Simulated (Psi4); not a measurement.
The aim was a calculation of CHO, charge -1, singlet, at the geometry of the source list (a gas-phase anion, which may not be bound at this level) with CCSD/def2-SVP (Psi4 1.11).

Here is a job for Psi4.
```
memory 2 MB

molecule mol {
-1 1
  O     0.000000    0.311463    1.009260
  C     0.000000    0.311463   -0.210855
  H     0.000000   -0.622927   -0.798405
}

set basis def2-svp
set reference rhf

energy('ccsd')
print_variables()
```

Output, abridged:

```
Traceback (most recent call last):
  File "psi4", line 357, in <module>
  File "site-packages/psi4/driver/inputparser.py", line 702, in process_input
  File "__init__.py", line 208, in sub
  File "site-packages/psi4/driver/inputparser.py", line 258, in process_memory_command
  File "site-packages/psi4/driver/p4util/util.py", line 215, in set_memory
psi4.driver.p4util.exceptions.ValidationError: set_memory(): Requested 1.91 MiB (2.0 MB); minimum 250 MiB (263 MB). Please, sir, I want some more.
```

Q: Find the mistake and give the fix.

A: The memory is far too small. The program stops before any SCF cycle: `psi4.driver.p4util.exceptions.ValidationError: set_memory(): Requested 1.91 MiB (2.0 MB); minimum 250 MiB (263 MB). Please, sir, I want some more.`. Mend: memory 2 GB.
```diff
-memory 2 MB
+memory 2 GB
```
The mended run converges to -113.42480 Eh.
